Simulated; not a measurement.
System: C3H5, charge 0, doublet. C3H5 (SMILES [CH]=CC, doublet).
B3LYP-D3(BJ)/def2-TZVP minimum from the program:
```
C
C 1 1.3043
H 2 1.0780 1 138.15
H 1 1.0957 2 118.15 3 0.00
C 1 1.5031 4 115.65 2 -180.00
H 5 1.0889 1 111.21 4 -180.00
H 5 1.0931 6 108.64 1 121.90
H 5 1.0931 6 108.64 7 116.19
```
Charge 0, spin multiplicity 2.

Atomisation energy term by term, kcal/mol (programs: the program). Open shells are spin-unrestricted; no spin-orbit coupling. Correlated methods leave the cores frozen. Rows without X2C or -DK are non-relativistic. CBS(X,Y): correlation extrapolated as X^-3, Hartree-Fock from the larger set. A bracket is a step between two methods taken in the basis named. 'core' is core correlation in cc-pwCVTZ, 'X2C' scalar relativity in cc-pVTZ-DK, both at CCSD(T). Where a partner has so few electrons that a lower coupled-cluster level is exact, that level stands in. The UHF reference of C3H5 ([CH]=CC, doublet) is spin-contaminated (<S^2> up to 0.18 over the pure value in the sets run).

```
term                                                basis  kcal/mol
-----------------------  --------------------------------  --------
Hartree-Fock                                      cc-pVQZ    564.41
CCSD correlation                     CBS(cc-pVTZ,cc-pVQZ)    165.05
(T)                                  CBS(cc-pVTZ,cc-pVQZ)     10.48
CCSDT(Q) - CCSD(T)                                cc-pVDZ      0.83
core correlation                                cc-pwCVTZ      3.25
scalar relativity                         X2C, cc-pVTZ-DK     -0.50
minus zero-point energy  B3LYP-D3(BJ)/def2-TZVP, harmonic    -41.09
sum: D0                                                       702.4
```
